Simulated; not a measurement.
Basis-set extrapolation for C₃H₈S, SMILES `CC(C)S` (PBE0-D4/def2-TZVP geometry, frozen core, the Gaussian-basis code of the program). Multiplicity 1, RHF reference.

```json
{"": "HF", "def2-TZVPP": "-515.851141", "def2-QZVPP": "-515.868284"}
{"": "MP2 correlation", "def2-TZVPP": "-0.714955", "def2-QZVPP": "-0.763988"}
{"": "CCSD(T) correlation", "def2-TZVPP": "-0.798828", "def2-QZVPP": "not run"}
```

Energies in hartree. Use E(X) = E(∞) + A·exp(−7.88·√X) for Hartree–Fock and E(X) = E(∞) + B·X^(−2.97) for correlation, with X = 3 and 4, and add CCSD(T) minus MP2 of the smaller set to the MP2 limit.

**Question.** What is the CCSD(T) energy at the basis-set limit?

**Answer.** HF limit: -515.868284 + (-0.017143) × 0.13774 = -515.87065. MP2 limit: -0.763988 + (-0.049033) × 0.74074 = -0.80031. Higher-order term: -0.798828 − (-0.714955) = -0.08387. Total: -516.75483 hartree, 275.3 kJ/mol below CCSD(T)/def2-TZVPP.

Wall-clock times of runs on this molecule (12 atoms): PBE0-D4/def2-TZVPP single point, 1.8 s; PBE0-D4/def2-TZVP relaxation, 10 s; MP2/def2-QZVPP single point, 14 s; PBE0-D4/def2-TZVP vibrational analysis, 93 s. They ran on 4 threads (processor not recorded). The program was a development build.
